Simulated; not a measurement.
Which isomer of CH2BO gives these data?

These gas-phase data were calculated for one isomer of CH2BO at BLYP-D3(BJ)/def2-SVP (harmonic, unscaled wavenumbers; equilibrium rotational constants with average atomic masses):

| Quantity | Value |
| --- | --- |
| rotational constants | 218.4, 9.356, 8.972 GHz |
| all wavenumbers above 1500 cm⁻¹ | 2626, 2526, 2064 |

Candidates:

(1) `B1[CH]O1`, a doublet
(2) `[CH2]B=O`, a doublet
(3) `B[C]=O`, a doublet

Question: Which structure fits?

Answer: Candidate (3). The band at 2626 cm⁻¹ lies where the B–H stretch is expected; (2) has no mode between 2350 and 2900 cm⁻¹. No mode falls between 2750 and 3290 cm⁻¹, where the C–H stretch of (1) would stand.

The same quantities for all candidates:

|  | rotational constants (GHz) | wavenumbers above 1500 cm⁻¹ | E above the lowest, BLYP-D3(BJ)/def2-SVP (kcal/mol) |
| --- | --- | --- | --- |
| (1) | 32.16, 27.14, 14.72 | 3235, 2696 | 53.5 |
| (2) | 286.6, 8.482, 8.238 | 3171, 3074, 1934 | 0.0 |
| (3) | 218.4, 9.356, 8.972 | 2626, 2526, 2064 | 25.9 |

Harmonic stretches to hydrogen usually lie a few per cent above observed fundamentals. Each candidate is one conformer. Open shells are spin-unrestricted. Programs: an electronic-structure code.

Run times: 6 timed runs behind this (inputs of 5 atoms) took 21 to 62 s of wall time each (median 44 s), on one thread of Intel Xeon at 2.5 GHz (Skylake/Cascade Lake). Launch command: `dft run input.yaml --threads 1 --pin off --max-ram 2610MiB --events-out events.jsonl --progress --plain --runs-dir runs`. The hosts were shared with other jobs. The program was a development build.
